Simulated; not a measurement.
The Cl1–F2 bond of ClF is stretched (multiplicity 1).


Frozen-core correlation.

Codes used: unnamed code (Gaussian basis) for Hartree–Fock, density functionals and correlated methods. Each number belongs to the level named beside it.

FIC-MRCISD+Q on CASSCF(14,8)/cc-pV(D+d)Z, total energies (hartree):

```tsv
R (Å)	CASSCF	MRCISD	weight c² of the reference
1.641	-558.887034	-559.177160	0.92715
2.872	-558.841084	-559.114104	0.92984
6.564	-558.839091	-559.111073	0.93015
```

Task: Add the Davidson correction (E_MRCISD − E_CASSCF)(1 − c²)/c² and give the energies above the first point at the three levels.

Result: 
Corrections (hartree): -0.022796, -0.020599, -0.020424. Above the first point (kcal/mol):
- R = 2.872 Å: CASSCF 28.8, MRCISD 39.6, with the correction 40.9
- R = 6.564 Å: CASSCF 30.1, MRCISD 41.5, with the correction 43.0

The program is an electronic-structure code.
